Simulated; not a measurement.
# hcp Ru

These are PBEsol (PAW) values and carry that method's errors.

Numerical settings: plane-wave cutoff 500 eV, 5×5×5 k mesh, Fermi–Dirac smearing 0.1 eV, cell of 36 sites, scalar-relativistic PAW data made under PBE.

Cell: relaxed at this level.

```json
{
 "vacancy_formation_energy": "3.06 eV",
 "vacancy_formation_energy_before_relaxation": "3.07 eV"
}
```

Note: energies are extrapolated to zero smearing, and mesh and cell size move such values by some hundredths of an eV or more.

Static lattice: no zero-point or thermal effects.
